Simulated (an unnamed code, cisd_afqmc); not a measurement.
Barrier from CH3O (SMILES C[O], doublet) to the saddle point below; geometries are wB97X-D3(BJ)/def2-SVP stationary points, and the saddle point found need not be the lowest.
```
C
O 1 1.2142
H 1 1.1178 2 122.08
H 1 1.1178 3 115.21 2 171.10
H 1 1.8530 3 86.63 4 84.67
```
Charge 0, spin multiplicity 2.

Wanted: barrier height (electronic, no zero-point energy), in kcal/mol. UHF or UKS for unpaired electrons; spin-orbit terms are left out. AFQMC is phaseless with a CISD trial state; ± is one standard error, without the phaseless bias. Outlying blocks are dropped, and bars are widened where a walk drifts. Over all cases where full CI ran beside it in this data, AFQMC minus full CI had a median of +0.1 mEh and passed +0.4 mEh in a tenth of the cases. CBS(X,Y): correlation extrapolated as X^-3, Hartree-Fock from the larger set (Q,5: extrapolated as (X+1)exp(-9√X)). A bracket is a step between two methods taken in the basis named. Functionals run without relativity, which enters their misses. Double hybrids freeze cores in their MP2 part. '+ core + X2C': CCSD(T) terms for core correlation (cc-pwCVTZ) and scalar relativity (cc-pVTZ-DK). The UHF reference of CH3O (saddle point or complex, doublet) is spin-contaminated (<S^2> up to 0.17 over the pure value in the sets run).

CCSD(T)/CBS(cc-pVQZ,cc-pV5Z) + [AFQMC/CISD - CCSD(T)]/cc-pVTZ + core + X2C (unnamed code + cisd_afqmc) gives 29.2 ± 0.3 kcal/mol.

**Question.** What does PBE/def2-TZVPD (unnamed code) give here, and how do the other levels compare?

**Answer.** PBE gives 27.7 kcal/mol, 1.5 kcal/mol below it. Differences of the others: r2SCAN/def2-TZVPD (unnamed code) 1.3; B3LYP/def2-TZVPD (unnamed code) 2.1; wB97M-V/def2-TZVPD (unnamed code) 3.1; B2PLYP/def2-TZVPD (unnamed code) 0.5; CCSD(T)/CBS(cc-pVQZ,cc-pV5Z) + core + X2C (unnamed code) 0.6 kcal/mol.
